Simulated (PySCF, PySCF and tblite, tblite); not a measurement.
# C5H9F: a scan of pseudorotation, part 3 of 4

PySCF and tblite. Atoms count from 0. Earlier steps stand in the parts before.

## 14. Couplings, coordinate held at 0.1: B3LYP/pcJ-1+6-31G*

The job: settings as JSON, then the geometry in Å.

```
{"job": {"kind": "j", "xc": "B3LYP", "basis": {"default": "6-31G*", "H": "pcJ-1", "F": "pcJ-1"}, "nuclei": ["H", "F"], "every": 4, "pop": false}, "charge": 0, "multiplicity": 1}
F     -1.945525     0.033205     1.297117
C     -1.258721     0.114597     0.097621
C     -0.231177     1.253271     0.162643
C      1.073007     0.648588    -0.357193
C      0.997000    -0.805486     0.101735
C     -0.465680    -1.176879    -0.147244
H     -2.033150     0.276980    -0.659469
H     -0.122129     1.547639     1.206949
H     -0.546551     2.125029    -0.407928
H      1.098469     0.694428    -1.447066
H      1.949078     1.165560     0.030665
H      1.684366    -1.454385    -0.438361
H      1.223602    -0.869286     1.166711
H     -0.604954    -1.500910    -1.178825
H     -0.817663    -1.967866     0.512895
```

The log of the run:

```text
coarse grid: 12096 points
cycle   1  E = -295.7668640990  dE =  5.946e-01  |g| = 5.912e-01  |ddm| = 3.067e+00
cycle   2  E = -295.7234301857  dE =  4.343e-02  |g| = 8.057e-01  |ddm| = 9.912e-01
cycle   3  E = -295.8373247452  dE = -1.139e-01  |g| = 6.117e-02  |ddm| = 5.520e-01
cycle   4  E = -295.8377846845  dE = -4.599e-04  |g| = 3.662e-02  |ddm| = 6.518e-02
cycle   5  E = -295.8380581876  dE = -2.735e-04  |g| = 5.133e-03  |ddm| = 3.204e-02
cycle   6  E = -295.8380635874  dE = -5.400e-06  |g| = 1.082e-03  |ddm| = 5.815e-03
final grid: 115992 points
cycle   7  E = -295.8095830013  dE = -7.207e-05  |g| = 7.833e-03  |ddm| = 2.301e-02
cycle   8  E = -295.8095698481  dE =  1.315e-05  |g| = 1.126e-02  |ddm| = 1.493e-02
cycle   9  E = -295.8095970644  dE = -2.722e-05  |g| = 8.826e-04  |ddm| = 8.791e-03
cycle  10  E = -295.8095971728  dE = -1.084e-07  |g| = 3.429e-04  |ddm| = 7.888e-04
cycle  11  E = -295.8095971924  dE = -1.959e-08  |g| = 4.095e-05  |ddm| = 2.556e-04
cycle  12  E = -295.8095971928  dE = -3.606e-10  |g| = 1.137e-05  |ddm| = 4.972e-05
converged SCF energy = -295.8095971928

Indirect spin-spin couplings (Hz)
  i      j    bonds     total        FC       PSO       DSO        SD
  0 F    6 H    2     62.989    59.438     8.228    -0.836    -3.842
  0 F    7 H    3     38.835    38.793     0.194     0.734    -0.886
  0 F    8 H    3      7.190     7.063     1.545    -1.153    -0.264
  0 F   10 H    4     -0.285    -0.084     1.106    -1.206    -0.101
  0 F   12 H    4     -0.286    -0.363     0.268     0.030    -0.222
  0 F   13 H    3     27.996    29.188     0.730    -1.631    -0.290
  0 F   14 H    3     29.616    29.107     0.635     0.562    -0.688
  6 H    7 H    3      4.366     5.127     1.487    -2.249         -
  6 H    8 H    3      8.784     8.623    -0.355     0.515         -
  6 H    9 H    4     -0.238    -0.161     0.078    -0.155         -
  6 H   10 H    4     -1.259    -0.676     1.295    -1.878         -
  6 H   12 H    4     -1.151    -0.504     1.361    -2.008         -
  6 H   13 H    3      9.360     9.138    -0.459     0.682         -
  6 H   14 H    3      0.308     0.816     1.017    -1.525         -
  7 H    8 H    2    -14.735   -14.403     1.709    -2.042         -
  7 H    9 H    3     13.129    14.008     1.723    -2.602         -
  7 H   10 H    3      8.628     8.543    -0.102     0.187         -
  7 H   11 H    4     -1.148    -0.583     1.222    -1.787         -
  7 H   13 H    4     -1.022    -0.384     1.408    -2.046         -
  7 H   14 H    4      0.591     0.953     0.795    -1.157         -
  8 H    9 H    3      8.525     8.457    -0.062     0.130         -
  8 H   10 H    3      0.179     0.547     0.777    -1.145         -
  8 H   11 H    4      0.724     1.271     1.304    -1.851         -
  8 H   12 H    4     -0.988    -0.400     1.272    -1.860         -
  8 H   13 H    4     -0.263     0.096     0.715    -1.074         -
  8 H   14 H    4     -1.282    -0.651     1.432    -2.062         -
  9 H   10 H    2    -12.791   -12.417     1.887    -2.261         -
  9 H   11 H    3      6.575     6.558     0.082    -0.065         -
  9 H   12 H    3     13.151    14.068     1.813    -2.731         -
  9 H   14 H    4     -1.051    -0.465     1.262    -1.848         -
 10 H   11 H    3      0.443     0.770     0.705    -1.032         -
 10 H   12 H    3      6.434     6.411     0.048    -0.025         -
 10 H   13 H    4     -0.940    -0.367     1.247    -1.820         -
 10 H   14 H    4      1.320     1.865     1.290    -1.835         -
 11 H   12 H    2    -12.746   -12.373     1.867    -2.240         -
 11 H   13 H    3      8.508     8.425    -0.049     0.132         -
 11 H   14 H    3      0.213     0.592     0.767    -1.146         -
 12 H   13 H    3     12.710    13.592     1.742    -2.623         -
 12 H   14 H    3      8.997     8.896    -0.176     0.276         -
 13 H   14 H    2    -15.424   -15.086     1.753    -2.090         -
```

Wall time 25 s (1 thread of Arm Neoverse V1, shared host); peak memory 0.86 GiB.

Key values: HOMO -8.47 eV, LUMO 1.12 eV; dipole 1.93 D.

## 15. Couplings, coordinate held at 71.9: B3LYP/pcJ-1+6-31G*

The job: settings as JSON, then the geometry in Å.

```
{"job": {"kind": "j", "xc": "B3LYP", "basis": {"default": "6-31G*", "H": "pcJ-1", "F": "pcJ-1"}, "nuclei": ["H", "F"], "every": 4, "pop": false}, "charge": 0, "multiplicity": 1}
F     -1.309955     0.051514     1.680960
C     -1.222885     0.109513     0.300917
C     -0.300575     1.252081    -0.114860
C      1.119113     0.658772    -0.115186
C      0.953162    -0.867083     0.008226
C     -0.533831    -1.142961    -0.224722
H     -2.253637     0.226291    -0.051379
H     -0.398077     2.089682     0.573866
H     -0.584958     1.590275    -1.110738
H      1.640485     0.922190    -1.034872
H      1.700816     1.046443     0.719352
H      1.579125    -1.406014    -0.700917
H      1.224372    -1.187894     1.014064
H     -0.751474    -1.240447    -1.288597
H     -0.877810    -2.037945     0.290926
```

The log of the run:

```text
coarse grid: 12096 points
cycle   1  E = -295.7682010142  dE =  5.919e-01  |g| = 5.898e-01  |ddm| = 3.068e+00
cycle   2  E = -295.7214913205  dE =  4.671e-02  |g| = 8.133e-01  |ddm| = 1.017e+00
cycle   3  E = -295.8387755785  dE = -1.173e-01  |g| = 6.378e-02  |ddm| = 5.755e-01
cycle   4  E = -295.8392899515  dE = -5.144e-04  |g| = 3.633e-02  |ddm| = 6.645e-02
cycle   5  E = -295.8395560790  dE = -2.661e-04  |g| = 5.438e-03  |ddm| = 3.194e-02
cycle   6  E = -295.8395620987  dE = -6.020e-06  |g| = 1.054e-03  |ddm| = 5.933e-03
final grid: 115992 points
cycle   7  E = -295.8100116242  dE = -7.349e-05  |g| = 8.272e-03  |ddm| = 2.552e-02
cycle   8  E = -295.8099972550  dE =  1.437e-05  |g| = 1.185e-02  |ddm| = 1.578e-02
cycle   9  E = -295.8100271468  dE = -2.989e-05  |g| = 8.555e-04  |ddm| = 9.223e-03
cycle  10  E = -295.8100272476  dE = -1.008e-07  |g| = 3.507e-04  |ddm| = 7.859e-04
cycle  11  E = -295.8100272685  dE = -2.096e-08  |g| = 4.022e-05  |ddm| = 2.691e-04
cycle  12  E = -295.8100272689  dE = -3.442e-10  |g| = 9.210e-06  |ddm| = 4.626e-05
converged SCF energy = -295.8100272689

Indirect spin-spin couplings (Hz)
  i      j    bonds     total        FC       PSO       DSO        SD
  0 F    6 H    2     60.264    56.902     7.891    -0.849    -3.679
  0 F    7 H    3     23.615    22.640     1.171     0.378    -0.573
  0 F    8 H    3     38.728    40.383     0.421    -1.877    -0.200
  0 F    9 H    4     -0.488    -0.318     1.576    -1.580    -0.166
  0 F   11 H    4     -0.521    -0.230     1.415    -1.519    -0.188
  0 F   12 H    4      0.208     0.170    -0.390     0.577    -0.148
  0 F   13 H    3     37.244    39.122     0.256    -1.953    -0.180
  0 F   14 H    3     16.040    14.816     1.451     0.214    -0.440
  6 H    7 H    3      0.063     0.408     0.688    -1.033         -
  6 H    8 H    3      4.889     4.765    -0.217     0.341         -
  6 H    9 H    4     -0.320     0.179     1.089    -1.588         -
  6 H   10 H    4     -1.122    -0.505     1.370    -1.986         -
  6 H   12 H    4     -1.202    -0.585     1.356    -1.973         -
  6 H   13 H    3      3.980     3.910    -0.108     0.179         -
  6 H   14 H    3      0.494     0.779     0.573    -0.858         -
  7 H    8 H    2    -15.383   -15.045     1.778    -2.116         -
  7 H    9 H    3      2.172     2.736     1.115    -1.679         -
  7 H   10 H    3     11.410    11.213    -0.343     0.540         -
  7 H   11 H    4     -1.331    -0.734     1.377    -1.974         -
  7 H   12 H    4     -0.591    -0.237     0.705    -1.058         -
  7 H   14 H    4      2.068     2.651     1.403    -1.986         -
  8 H    9 H    3     13.870    13.663    -0.329     0.536         -
  8 H   10 H    3      7.672     8.434     1.506    -2.269         -
  8 H   11 H    4     -0.565    -0.206     0.716    -1.075         -
  8 H   12 H    4     -1.148    -0.523     1.391    -2.016         -
  8 H   13 H    4      1.342     1.172    -0.480     0.650         -
  8 H   14 H    4     -0.402     0.184     1.267    -1.853         -
  9 H   10 H    2    -13.876   -13.526     1.866    -2.216         -
  9 H   11 H    3     11.360    11.193    -0.218     0.385         -
  9 H   12 H    3      7.803     8.567     1.504    -2.268         -
  9 H   13 H    4     -0.419    -0.321     0.104    -0.203         -
  9 H   14 H    4     -1.341    -0.754     1.317    -1.904         -
 10 H   11 H    3      1.819     2.386     1.130    -1.696         -
 10 H   12 H    3     13.420    13.187    -0.438     0.672         -
 10 H   13 H    4     -1.214    -0.600     1.357    -1.971         -
 10 H   14 H    4     -0.188     0.305     1.119    -1.612         -
 11 H   12 H    2    -13.402   -13.043     1.841    -2.200         -
 11 H   13 H    3     10.170    10.090    -0.075     0.155         -
 11 H   14 H    3      0.281     0.665     0.785    -1.169         -
 12 H   13 H    3     12.908    13.782     1.720    -2.595         -
 12 H   14 H    3      8.812     8.679    -0.227     0.360         -
 13 H   14 H    2    -14.213   -13.857     1.798    -2.154         -
```

It took 25 s on 1 thread of Arm Neoverse V1, shared host; peak memory 0.85 GiB.

In short: HOMO -8.45 eV, LUMO 1.07 eV; dipole 1.85 D.

## 16. Couplings, coordinate held at 144.1: B3LYP/pcJ-1+6-31G*

The job: settings as JSON, then the geometry in Å.

```
{"job": {"kind": "j", "xc": "B3LYP", "basis": {"default": "6-31G*", "H": "pcJ-1", "F": "pcJ-1"}, "nuclei": ["H", "F"], "every": 4, "pop": false}, "charge": 0, "multiplicity": 1}
F     -1.512404     0.316132     1.574320
C     -1.233607     0.165298     0.226021
C     -0.247465     1.243239    -0.213631
C      1.111958     0.633901     0.119017
C      0.955479    -0.835875    -0.277195
C     -0.521385    -1.173056    -0.008078
H     -2.205128     0.235156    -0.274534
H     -0.431315     2.181664     0.306729
H     -0.346773     1.405197    -1.286998
H      1.930479     1.120256    -0.408474
H      1.290730     0.715401     1.191685
H      1.177637    -0.957222    -1.338522
H      1.628131    -1.482787     0.282619
H     -0.968404    -1.709168    -0.843299
H     -0.633122    -1.787090     0.885346
```

The log of the run:

```text
coarse grid: 12096 points
cycle   1  E = -295.7672171690  dE =  5.953e-01  |g| = 5.913e-01  |ddm| = 3.067e+00
cycle   2  E = -295.7208845789  dE =  4.633e-02  |g| = 8.144e-01  |ddm| = 1.009e+00
cycle   3  E = -295.8379508225  dE = -1.171e-01  |g| = 6.341e-02  |ddm| = 5.695e-01
cycle   4  E = -295.8384540348  dE = -5.032e-04  |g| = 3.678e-02  |ddm| = 6.641e-02
cycle   5  E = -295.8387278370  dE = -2.738e-04  |g| = 5.284e-03  |ddm| = 3.208e-02
cycle   6  E = -295.8387335332  dE = -5.696e-06  |g| = 1.043e-03  |ddm| = 5.853e-03
final grid: 115992 points
cycle   7  E = -295.8104138121  dE = -7.467e-05  |g| = 8.273e-03  |ddm| = 2.649e-02
cycle   8  E = -295.8103990893  dE =  1.472e-05  |g| = 1.197e-02  |ddm| = 1.572e-02
cycle   9  E = -295.8104292942  dE = -3.020e-05  |g| = 8.634e-04  |ddm| = 9.174e-03
cycle  10  E = -295.8104293983  dE = -1.041e-07  |g| = 3.552e-04  |ddm| = 7.987e-04
cycle  11  E = -295.8104294199  dE = -2.159e-08  |g| = 3.716e-05  |ddm| = 2.640e-04
cycle  12  E = -295.8104294201  dE = -2.877e-10  |g| = 8.779e-06  |ddm| = 4.296e-05
converged SCF energy = -295.8104294201

Indirect spin-spin couplings (Hz)
  i      j    bonds     total        FC       PSO       DSO        SD
  0 F    6 H    2     61.473    58.281     7.815    -0.834    -3.790
  0 F    7 H    3     19.164    18.002     1.350     0.333    -0.521
  0 F    8 H    3     36.146    37.978     0.276    -1.898    -0.210
  0 F    9 H    4     -0.406    -0.004     1.218    -1.452    -0.167
  0 F   10 H    4      0.280     0.303    -0.505     0.684    -0.202
  0 F   11 H    4      2.003     2.297     1.351    -1.564    -0.080
  0 F   12 H    4     -0.279    -0.121     0.832    -0.785    -0.204
  0 F   13 H    3     27.673    28.573     1.010    -1.619    -0.291
  0 F   14 H    3     38.235    37.937     0.470     0.704    -0.875
  6 H    7 H    3      0.123     0.453     0.663    -0.993         -
  6 H    8 H    3      5.329     5.227    -0.192     0.294         -
  6 H   10 H    4     -1.179    -0.546     1.366    -1.999         -
  6 H   11 H    4     -0.434    -0.079     0.697    -1.053         -
  6 H   12 H    4     -1.045    -0.433     1.375    -1.987         -
  6 H   13 H    3      7.420     7.248    -0.362     0.533         -
  6 H   14 H    3      0.209     0.734     1.043    -1.568         -
  7 H    8 H    2    -14.244   -13.885     1.791    -2.150         -
  7 H    9 H    3      0.308     0.628     0.660    -0.980         -
  7 H   10 H    3      7.082     7.020    -0.098     0.160         -
  7 H   11 H    4     -1.178    -0.607     1.238    -1.809         -
  7 H   12 H    4      0.715     1.259     1.296    -1.840         -
  7 H   13 H    4     -1.122    -0.514     1.346    -1.953         -
  7 H   14 H    4      1.597     2.129     1.266    -1.798         -
  8 H    9 H    3      7.483     7.471     0.079    -0.066         -
  8 H   10 H    3     13.832    14.743     1.783    -2.695         -
  8 H   12 H    4     -0.992    -0.402     1.281    -1.871         -
  8 H   13 H    4      0.381     0.465     0.069    -0.153         -
  8 H   14 H    4     -0.435     0.191     1.370    -1.996         -
  9 H   10 H    2    -12.799   -12.426     1.838    -2.210         -
  9 H   11 H    3      8.170     8.085    -0.049     0.134         -
  9 H   12 H    3      0.189     0.573     0.801    -1.185         -
  9 H   14 H    4     -1.413    -0.830     1.308    -1.892         -
 10 H   11 H    3     12.617    13.500     1.739    -2.621         -
 10 H   12 H    3      8.812     8.727    -0.119     0.204         -
 10 H   13 H    4     -1.193    -0.573     1.357    -1.977         -
 10 H   14 H    4     -0.357    -0.298    -0.005    -0.054         -
 11 H   12 H    2    -13.394   -13.039     1.875    -2.230         -
 11 H   13 H    3     12.952    12.751    -0.325     0.527         -
 11 H   14 H    3      8.176     8.941     1.498    -2.264         -
 12 H   13 H    3      1.635     2.192     1.115    -1.672         -
 12 H   14 H    3     11.323    11.142    -0.304     0.486         -
 13 H   14 H    2    -16.254   -15.927     1.736    -2.063         -
```

Run time: 25 s. Hardware: 1 thread of Arm Neoverse V1, shared host; peak memory 0.85 GiB.

In short: HOMO -8.50 eV, LUMO 1.11 eV; dipole 1.86 D.

## 17. Couplings, coordinate held at 215.9: B3LYP/pcJ-1+6-31G*

The job: settings as JSON, then the geometry in Å.

```
{"job": {"kind": "j", "xc": "B3LYP", "basis": {"default": "6-31G*", "H": "pcJ-1", "F": "pcJ-1"}, "nuclei": ["H", "F"], "every": 4, "pop": false}, "charge": 0, "multiplicity": 1}
F     -2.260081     0.154215     0.911198
C     -1.256155     0.042594    -0.030098
C     -0.308392     1.250396     0.034720
C      1.117195     0.675779     0.017254
C      0.953543    -0.794266    -0.378078
C     -0.385457    -1.183637     0.237162
H     -1.769012    -0.026040    -0.995921
H     -0.504201     1.806872     0.950447
H     -0.479993     1.919607    -0.807240
H      1.763573     1.213230    -0.674306
H      1.560427     0.740067     1.011434
H      0.898134    -0.887910    -1.464178
H      1.773229    -1.414412    -0.019961
H     -0.805181    -2.094048    -0.187035
H     -0.290624    -1.311417     1.316552
```

The log of the run:

```text
coarse grid: 12096 points
cycle   1  E = -295.7692266637  dE =  5.961e-01  |g| = 5.831e-01  |ddm| = 3.074e+00
cycle   2  E = -295.7312753144  dE =  3.795e-02  |g| = 7.802e-01  |ddm| = 9.840e-01
cycle   3  E = -295.8378115191  dE = -1.065e-01  |g| = 5.866e-02  |ddm| = 5.386e-01
cycle   4  E = -295.8382202955  dE = -4.088e-04  |g| = 3.573e-02  |ddm| = 6.332e-02
cycle   5  E = -295.8384808274  dE = -2.605e-04  |g| = 5.086e-03  |ddm| = 3.225e-02
cycle   6  E = -295.8384861252  dE = -5.298e-06  |g| = 1.158e-03  |ddm| = 5.859e-03
final grid: 115992 points
cycle   7  E = -295.8087816005  dE = -7.366e-05  |g| = 8.002e-03  |ddm| = 2.594e-02
cycle   8  E = -295.8087671296  dE =  1.447e-05  |g| = 1.173e-02  |ddm| = 1.541e-02
cycle   9  E = -295.8087958886  dE = -2.876e-05  |g| = 8.940e-04  |ddm| = 9.176e-03
cycle  10  E = -295.8087960038  dE = -1.152e-07  |g| = 3.178e-04  |ddm| = 7.935e-04
cycle  11  E = -295.8087960212  dE = -1.738e-08  |g| = 3.974e-05  |ddm| = 2.480e-04
cycle  12  E = -295.8087960215  dE = -3.403e-10  |g| = 1.211e-05  |ddm| = 4.894e-05
converged SCF energy = -295.8087960215

Indirect spin-spin couplings (Hz)
  i      j    bonds     total        FC       PSO       DSO        SD
  0 F    6 H    2     63.070    58.840     8.764    -0.860    -3.674
  0 F    7 H    3     32.365    32.319     0.231     0.604    -0.789
  0 F    8 H    3      7.796     7.858     1.342    -1.151    -0.253
  0 F    9 H    4      1.169     1.540     1.012    -1.498     0.115
  0 F   10 H    4     -0.883    -0.794     0.882    -0.716    -0.255
  0 F   11 H    4     -2.161    -1.446     0.524    -1.347     0.107
  0 F   12 H    4      1.212     1.604     0.953    -1.374     0.029
  0 F   13 H    3     -0.924    -1.546     1.531    -0.750    -0.160
  0 F   14 H    3     24.383    23.823     0.781     0.401    -0.621
  6 H    7 H    3      4.829     5.579     1.477    -2.227         -
  6 H    8 H    3     11.222    11.002    -0.478     0.698         -
  6 H    9 H    4     -0.385    -0.041     0.707    -1.051         -
  6 H   10 H    4     -1.070    -0.433     1.355    -1.992         -
  6 H   12 H    4     -1.289    -0.736     1.215    -1.769         -
  6 H   13 H    3      7.490     7.386    -0.209     0.312         -
  6 H   14 H    3      8.679     9.585     1.700    -2.606         -
  7 H    8 H    2    -15.415   -15.095     1.721    -2.040         -
  7 H    9 H    3      2.012     2.578     1.114    -1.679         -
  7 H   10 H    3     14.064    13.840    -0.413     0.636         -
  7 H   11 H    4     -1.237    -0.624     1.335    -1.948         -
  7 H   12 H    4      0.739     1.232     1.112    -1.606         -
  7 H   13 H    4     -1.188    -0.575     1.379    -1.992         -
  7 H   14 H    4      0.205     0.246     0.007    -0.048         -
  8 H    9 H    3     11.354    11.187    -0.230     0.397         -
  8 H   10 H    3      8.087     8.848     1.519    -2.280         -
  8 H   11 H    4     -0.321    -0.245     0.061    -0.137         -
  8 H   12 H    4     -1.288    -0.701     1.314    -1.901         -
  8 H   14 H    4     -1.039    -0.411     1.374    -2.002         -
  9 H   10 H    2    -13.514   -13.154     1.883    -2.243         -
  9 H   11 H    3      8.610     8.534    -0.046     0.122         -
  9 H   12 H    3      0.189     0.567     0.813    -1.191         -
  9 H   13 H    4      0.776     1.322     1.298    -1.844         -
  9 H   14 H    4     -1.065    -0.484     1.257    -1.837         -
 10 H   11 H    3     12.489    13.376     1.771    -2.658         -
 10 H   12 H    3      8.044     7.954    -0.041     0.131         -
 10 H   13 H    4     -1.058    -0.489     1.236    -1.804         -
 11 H   12 H    2    -13.015   -12.642     1.887    -2.261         -
 11 H   13 H    3      6.492     6.471     0.049    -0.028         -
 11 H   14 H    3     14.335    15.244     1.786    -2.695         -
 12 H   13 H    3      0.415     0.725     0.666    -0.976         -
 12 H   14 H    3      7.266     7.259     0.047    -0.041         -
 13 H   14 H    2    -12.903   -12.565     1.719    -2.057         -
```

It took 24 s on 1 thread of Arm Neoverse V1, shared host; peak memory 0.85 GiB.

This run: HOMO -8.42 eV, LUMO 1.09 eV; dipole 1.97 D.

[end of part 3 of 4]
